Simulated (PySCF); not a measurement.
C₂H₈N, charge +1, singlet, geometry from GFN2-xTB. Base run: PBE/STO-3G in PySCF.

Geometry (Å):
```xyz
11

C     -0.0233    -0.2718     1.2306
N      0.0346     0.5453     0.0008
C     -0.0110    -0.2689    -1.2314
H      0.8192    -0.9602     1.2583
H      0.0126     0.3635     2.1131
H     -0.9463    -0.8482     1.2495
H      0.8999     1.1005     0.0058
H      0.8318    -0.9573    -1.2522
H      0.0338     0.3685    -2.1121
H     -0.9337    -0.8453    -1.2610
H     -0.7537     1.2054    -0.0024
```
Charge +1, spin multiplicity 1.
All else is at PySCF's defaults.
Base energy -133.72118 Eh.

Variants of this job, named by their change:

```
change                                                           ΔE vs base (kcal/mol)        outcome
---------------------------------------------------------------  ---------------------  -------------
base                                                                             0.000      converged
charge = 2; multiplicity = 4                                                       [?]      converged
charge = 1; multiplicity = 5                                                         -  not converged
reference = unrestricted                                                         0.000      converged
charge = 2; multiplicity = 2                                                         -  not converged
charge = 2; multiplicity = 2; reference = restricted open-shell                      -  not converged
charge = 0; multiplicity = 2                                                      80.3      converged
charge = 1; multiplicity = 3                                                         -  not converged
charge = 3; multiplicity = 1                                                         -  not converged
charge = 1; multiplicity = 3; reference = restricted open-shell                      -  not converged
```

Problem. Some entries are withheld; supply them.

Solution. 
- charge = 2; multiplicity = 4, ΔE vs base (kcal/mol): 751.4

Open shells are given as the SCF converged; they aren't shown to be the lowest states, and a large step between rows can be another state.

All states are at the same geometry, so the differences are vertical. Another spin state of an ion may lie lower. The neutral radical lies above the cation only because STO-3G lacks the diffuse functions to hold the added electron; the real cation binds it. The minimal basis likewise puts states that fill an empty orbital, such as the quartet, too high. A row whose <S^2> is well above S(S+1) is a mixture of spin states.
